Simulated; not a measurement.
# CH5FMg: two geometries relaxed

Are the two ends of the reaction (exchange4) separate minima, and which lies lower? Each is relaxed from a guess. Meant to form: Mg1–F5, H4–H2; to break: Mg1–H2, H4–F5. The start is a guess near the saddle point, from which both ends are pulled out.

Method: UKS r2SCANh-D4/cc-pVDZ.

### Step 1. The structure to begin with

Bond lengths: Mg1–C3 2.084 Å, Mg1–F5 2.346 Å, C3–H6 1.086 Å, C3–H7 1.088 Å, C3–H8 1.086 Å. Angles: Mg1–C3–H6 113.2°, Mg1–C3–H7 108.7°, Mg1–C3–H8 109.4°, H6–C3–H7 108.4°, H6–C3–H8 108.5°, H7–C3–H8 108.5°, C3–Mg1–F5 142.7°.

Coordinates:

```xyz
8

Mg   -0.3474   -0.0152   -0.3487
H    -0.8426    0.9748   -2.3278
C     0.9480   -0.8899    1.0301
H    -1.3907    1.3559   -1.6066
F    -1.9539    1.6783   -0.5855
H     0.5177   -1.7484    1.5366
H     1.2147   -0.1474    1.7788
H     1.8542   -1.2081    0.5232
```

### Step 2. Pulling towards end A

Springs on the bonds that form and break draw the guess towards this end; the thresholds are loose.

File input.yaml:

```yaml
crystal:
  periodic: [false, false, false]
  atoms:
    - { symbol: Mg, position_ang: [-0.3474, -0.0152, -0.3487] }
    - { symbol: H, position_ang: [-0.8426, 0.9748, -2.3278] }
    - { symbol: C, position_ang: [0.948, -0.8899, 1.0301] }
    - { symbol: H, position_ang: [-1.3907, 1.3559, -1.6066] }
    - { symbol: F, position_ang: [-1.9539, 1.6783, -0.5855] }
    - { symbol: H, position_ang: [0.5177, -1.7484, 1.5366] }
    - { symbol: H, position_ang: [1.2147, -0.1474, 1.7788] }
    - { symbol: H, position_ang: [1.8542, -1.2081, 0.5232] }
magnetization:
  spin_polarized: true
basis:
  gaussian: { orbitals: cc-pVDZ }
hamiltonian:
  xc: r2scanh
  dispersion: d4
relax:
  f_tol: 0.15
  max_steps: 25
  restrain:
    - { distance: [0, 4], at: 3.28, k: 30.0 }
    - { distance: [3, 1], at: 1.92, k: 30.0 }
    - { distance: [0, 1], at: 1.72, k: 30.0 }
    - { distance: [3, 4], at: 0.88, k: 30.0 }
```

Launch:

```sh
$ dft run input.yaml --threads 2 --pin off --max-ram 3072MiB --backend cpu --events-out ev --progress --plain --runs-dir out
```

Log (excerpt; [...] marks lines left out):

```text
Warning: RAYON_NUM_THREADS=2 ignored (pool sized by the plan → 2); use --threads N
[...]
Functional definition: r2SCANh
[...]
765 factors; integrals over basis functions are off by at most 3.0e-4 eV
[...]
mean field -9276.42603290 eV, -340.9023689216 hartree, gradient 1.6e-5 eV, S^2 0.000000; 0 other end points of the search recorded, 0 dependent functions left out
[...]
reference -9276.42605662 eV, -340.9023697932 hartree; 16, 16 occupied and 55, 55 virtual orbitals, 765 factors
relax step   1: F+E_penalty+E_count = -9276.44934204 eV  Δ(F+E_penalty+E_count) = +0.000e0 eV  max|allowed force component| = 1.820e0 eV/Å  E_restraint = 32.38605405 eV  max|allowed force component, restraints' pulls added| = 2.882e1 eV/Å  Δτ_max = 0.0000 Å  (27 SCF iters, accepted)
[...]
relax step   6: F+E_penalty+E_count = -9276.29825077 eV  Δ(F+E_penalty+E_count) = -7.518e-2 eV  max|allowed force component| = 9.307e-1 eV/Å  E_restraint = 0.01913990 eV  max|allowed force component, restraints' pulls added| = 4.072e-1 eV/Å  Δτ_max = 0.2000 Å  (29 SCF iters, accepted)
[...]
relax step   7: F+E_penalty+E_count = -9276.34364962 eV  Δ(F+E_penalty+E_count) = -4.540e-2 eV  max|allowed force component| = 9.095e-1 eV/Å  E_restraint = 0.02011243 eV  max|allowed force component, restraints' pulls added| = 3.168e-2 eV/Å  Δτ_max = 0.1522 Å  (28 SCF iters, accepted)
  distance Mg 0 - F 4 = 3.2720 Å
  distance H 3 - H 1 = 1.9154 Å
  distance Mg 0 - H 1 = 1.7220 Å
  distance H 3 - F 4 = 0.9154 Å
765 factors; integrals over basis functions are off by at most 5.6e-4 eV
[...]
mean field -9276.32327725 eV, -340.8985927212 hartree, gradient 1.8e-5 eV, S^2 0.000000; 1 other end points of the search recorded, 0 dependent functions left out
[...]
reference -9276.32329883 eV, -340.8985935142 hartree; 16, 16 occupied and 55, 55 virtual orbitals, 765 factors
Total energy: -9276.34367120 eV, -340.8993421851 hartree
Atom 0 at     0.102564    -0.118860    -0.686116 Å, force    -0.144201     0.135396     0.079947 eV/Å
Atom 1 at    -0.582699     0.536434    -2.123515 Å, force    -0.121939     0.115334    -0.021224 eV/Å
Atom 2 at     1.038533    -0.933851     0.982368 Å, force    -0.001309     0.015186     0.010719 eV/Å
Atom 3 at    -1.906204     1.736439    -1.432900 Å, force     0.585409    -0.477908    -0.909500 eV/Å
Atom 4 at    -2.339850     2.058414    -0.693848 Å, force    -0.316616     0.227033     0.864444 eV/Å
Atom 5 at     0.434938    -1.715270     1.474473 Å, force    -0.003816     0.006806    -0.011676 eV/Å
Atom 6 at     1.244792    -0.167449     1.749947 Å, force    -0.006072    -0.015816    -0.020050 eV/Å
Atom 7 at     2.007926    -1.395854     0.729691 Å, force     0.008543    -0.006031     0.007340 eV/Å
Dipole moment:     0.239900    -0.214988    -0.146669 e Å
```

Run time: 21 s. Hardware: 2 threads of Arm Neoverse V2, shared host; peak memory 0.21 GiB.

The steps of the relaxation:

| step | energy from step 1 (eV) | largest force component (eV/Å) |
| --- | --- | --- |
| 1 | 0.0000 | 1.8204 |
| 2 | 0.2514 | 1.5899 |
| 3 | 0.1582 | 1.2226 |
| 4 | 0.2173 | 2.4294 |
| 5 | 0.2263 | 2.4258 |
| 6 | 0.1511 | 0.9307 |
| 7 | 0.1057 | 0.9095 |

Step 1 is the start. Energies and forces in the table leave out the springs, which the log lists apart; the run stops on the force with the springs' pull added.

After: Bond lengths: Mg1–H2 1.722 Å, Mg1–C3 2.079 Å, H4–F5 0.915 Å, C3–H6 1.103 Å, C3–H7 1.104 Å, C3–H8 1.103 Å. Angles: H2–Mg1–C3 176.4°, Mg1–C3–H6 112.9°, Mg1–C3–H7 111.7°, Mg1–C3–H8 112.1°, H6–C3–H7 106.5°, H6–C3–H8 106.6°, H7–C3–H8 106.6°.

Pairs that crossed the distance rule for bonds on the way: came closer Mg1–H2, H4–F5; moved apart Mg1–F5.

### Step 3. End point A

It starts where the restrained run ended.

File input.yaml:

```yaml
crystal:
  periodic: [false, false, false]
  atoms:
    - { symbol: Mg, position_ang: [0.102564, -0.11886, -0.686116] }
    - { symbol: H, position_ang: [-0.582699, 0.536434, -2.123515] }
    - { symbol: C, position_ang: [1.038533, -0.933851, 0.982368] }
    - { symbol: H, position_ang: [-1.906204, 1.736439, -1.4329] }
    - { symbol: F, position_ang: [-2.33985, 2.058414, -0.693848] }
    - { symbol: H, position_ang: [0.434938, -1.71527, 1.474473] }
    - { symbol: H, position_ang: [1.244792, -0.167449, 1.749947] }
    - { symbol: H, position_ang: [2.007926, -1.395854, 0.729691] }
magnetization:
  spin_polarized: true
basis:
  gaussian: { orbitals: cc-pVDZ }
hamiltonian:
  xc: r2scanh
  dispersion: d4
relax:
  f_tol: 0.03
  max_steps: 50
output:
  orbitals: {}
```

Launch:

```sh
$ dft run input.yaml --threads 2 --pin off --max-ram 3072MiB --backend cpu --events-out ev --progress --plain --runs-dir out
```

Log (excerpt; [...] marks lines left out):

```text
Warning: RAYON_NUM_THREADS=2 ignored (pool sized by the plan → 2); use --threads N
[...]
[... 1 set-up line as earlier in the session ...]
[...]
763 factors; integrals over basis functions are off by at most 3.2e-4 eV
[...]
mean field -9276.32328347 eV, -340.8985929498 hartree, gradient 4.8e-5 eV, S^2 0.000000; 0 other end points of the search recorded, 0 dependent functions left out
[...]
reference -9276.32330506 eV, -340.8985937432 hartree; 16, 16 occupied and 55, 55 virtual orbitals, 763 factors
relax step   1: F+E_penalty+E_count = -9276.34365585 eV  Δ(F+E_penalty+E_count) = +0.000e0 eV  max|allowed force component| = 9.095e-1 eV/Å  Δτ_max = 0.0000 Å  (25 SCF iters, accepted)
[...]
relax step   5: F+E_penalty+E_count = -9276.87220097 eV  Δ(F+E_penalty+E_count) = -1.249e-1 eV  max|allowed force component| = 4.132e-1 eV/Å  Δτ_max = 0.1946 Å  (28 SCF iters, accepted)
[...]
reference -9277.95012405 eV, -340.9583782383 hartree; 16, 16 occupied and 55, 55 virtual orbitals, 763 factors
Total energy: -9277.97271358 eV, -340.9592083882 hartree
Atom 0 at    -0.663411     0.584789     0.279163 Å, force     0.012526    -0.011749    -0.003497 eV/Å
Atom 1 at    -0.485309     0.447275    -2.204598 Å, force     0.003331    -0.003968     0.010022 eV/Å
Atom 2 at     0.816507    -0.728141     0.899657 Å, force    -0.006112     0.004395     0.006509 eV/Å
Atom 3 at    -1.038155     0.932857    -1.998553 Å, force    -0.008112     0.006920    -0.010092 eV/Å
Atom 4 at    -1.968793     1.737940    -0.042603 Å, force     0.001948    -0.001139     0.002411 eV/Å
Atom 5 at     0.401337    -1.688673     1.248007 Å, force    -0.001759     0.003516    -0.001689 eV/Å
Atom 6 at     1.414222    -0.321307     1.732180 Å, force    -0.001267    -0.001206    -0.000996 eV/Å
Atom 7 at     1.523602    -0.964736     0.086847 Å, force    -0.000555     0.003231    -0.002669 eV/Å
Dipole moment:     0.258582    -0.226248    -0.107498 e Å
```

Wall time 48 s (2 threads of Arm Neoverse V2, shared host); peak memory 0.22 GiB.

Relaxation path:

| step | energy from step 1 (eV) | largest force component (eV/Å) |
| --- | --- | --- |
| 1 | 0.0000 | 0.9095 |
| 2 | -0.1123 | 0.3769 |
| 3 | -0.2396 | 0.4050 |
| 4 | -0.4036 | 0.4995 |
| 5 | -0.5285 | 0.4132 |
| 6 | -0.5946 | 0.7066 |
| 7 | -0.6498 | 0.6973 |
| 8 | -0.7729 | 0.9331 |
| 9 | -0.9668 | 1.3747 |
| 10 | -1.2129 | 2.1745 |
| 11 | -1.3850 | 0.6502 |
| 12 | -1.5182 | 0.3066 |
| 13 | -1.5659 | 0.4854 |
| 14 | -1.6027 | 0.5442 |
| 15 | -1.6116 | 0.1133 |
| 16 | -1.6281 | 0.0387 |
| 17 | -1.6290 | 0.0125 |

Step 1 is the start.

After: Bond lengths: Mg1–C3 2.073 Å, Mg1–F5 1.771 Å, C3–H6 1.103 Å, C3–H7 1.103 Å, C3–H8 1.103 Å. Angles: Mg1–C3–H6 112.2°, Mg1–C3–H7 112.3°, Mg1–C3–H8 111.9°, H6–C3–H7 106.7°, H6–C3–H8 106.7°, H7–C3–H8 106.7°, C3–Mg1–F5 173.1°.

Pairs that crossed the distance rule for bonds on the way: came closer Mg1–F5, H2–H4; moved apart Mg1–H2, H4–F5.

(Continued in part 2 of 2.)
